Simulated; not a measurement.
hcp Co, treated with HSE06-D3(BJ) (PAW).

Input file:

Input:
```yaml
crystal:
  lattice:
    - [1.2129991009, -2.1009760723, 0.0]
    - [1.2129991009, 2.1009760723, 0.0]
    - [0.0, 0.0, 4.2983509836]
  atoms:
    - { symbol: Co, position: [0.3333333333, 0.6666666667, 0.25], spin: 1.8 }
    - { symbol: Co, position: [0.6666666667, 0.3333333333, 0.75], spin: 1.8 }
basis:
  ecutwfc: 460
  ecutrho_ratio: 4
  xc_grid: 2
kpoints:
  mp_grid: { grid: [12, 12, 8] }
hamiltonian:
  xc: hse06
  dispersion: d3bj
  pseudopotentials: { kind: paw }
scf:
  occupations: { method: fermi_dirac, width: 0.05 }
output:
  forces: true
  stress: true
  eigenvalues: true
magnetization:
  spin_polarized: true
relax:
  f_tol: 0.01
  escape_saddle: false
  max_steps: 80
  cell: { stress_tol: 0.05, fix: [volume] }
```

The run printed, among other lines:

```
Relaxation: its limit of steps is 80 (relax.max_steps)
Crystal: 2 atoms, lattice volume = 21.909 Å³
Basis set: ecut = 460 eV, 513 PW (Γ), exchange–correlation on 36×36×64 points (8 copies of the dense FFT grid, shifted against one another)
Bands: 23, of which v1, the nominal top of the filled ones, is band 17 counted from 1 (16 counted from 0)
Symmetry: 24 space group operations
Space group: P63/mmc (ITA 194), of the structure as read, at distance tolerance 2.8e-5 Å
k-points: 95 of 1152
Initial density: superposition of atomic densities (chi_scale 0.1, normalization cell)
SCF 1 converged in 16 iterations: F = -10253.228148 eV  dr2 = 2.81e-12
Crystal: 2 atoms, lattice volume = 21.909 Å³
Initial density: handed on by an earlier stage of this run
Crystal: 2 atoms, lattice volume = 21.909 Å³
Crystal: 2 atoms, lattice volume = 21.909 Å³
Crystal: 2 atoms, lattice volume = 21.909 Å³
SCF 5 converged in 6 iterations: F = -10249.108723 eV  dr2 = 1.20e-12
Crystal: 2 atoms, lattice volume = 21.909 Å³
Crystal: 2 atoms, lattice volume = 21.909 Å³
SCF 7 converged in 8 iterations: F = -10249.108797 eV  dr2 = 6.56e-12
Crystal: 2 atoms, lattice volume = 21.909 Å³
SCF 8 converged in 5 iterations: F = -10249.108797 eV  dr2 = 9.67e-12
Crystal: 2 atoms, lattice volume = 21.909 Å³
Crystal: 2 atoms, lattice volume = 21.909 Å³
SCF 10 converged in 8 iterations: F = -10249.108810 eV  dr2 = 2.51e-12
Crystal: 2 atoms, lattice volume = 21.909 Å³
SCF 11 converged in 5 iterations: F = -10249.108810 eV  dr2 = 3.30e-12
Crystal: 2 atoms, lattice volume = 21.909 Å³
Crystal: 2 atoms, lattice volume = 21.909 Å³
SCF 13 converged in 2 iterations: F = -10249.108802 eV  dr2 = 2.11e-12
Magnetization: 4.1087 μB (19.0544 up, 14.9456 down)
Free energy (F): -10249.108802 eV
Internal energy: -10249.097964 eV  (E = F + TS)
E sigma→0 (E₀):  -10249.103383 eV
Fermi energy:    19.183466 eV
--- Forces (eV/Å), atoms counted from 1 ---
  atom   1  Co     0.00000000    -0.00000000     0.00000000
  atom   2  Co     0.00000000    -0.00000000     0.00000000
--- Stress (GPa, compression-positive) ---
        3.933749      -0.000000       0.000000
       -0.000000       3.933749       0.000000
        0.000000       0.000000       3.934579
  P = ⅓ Tr σ = 3.9340 GPa (39.340 kbar)
```

The cell is one volume of an energy–volume scan, off the minimum.

SCF 1 is a warm-up under PBE, so its energy can't be compared with the later ones, which are under HSE06-D3(BJ).

The PAW data were made under PBE.

Note: the run warned that the count of filled bands differs between k points.
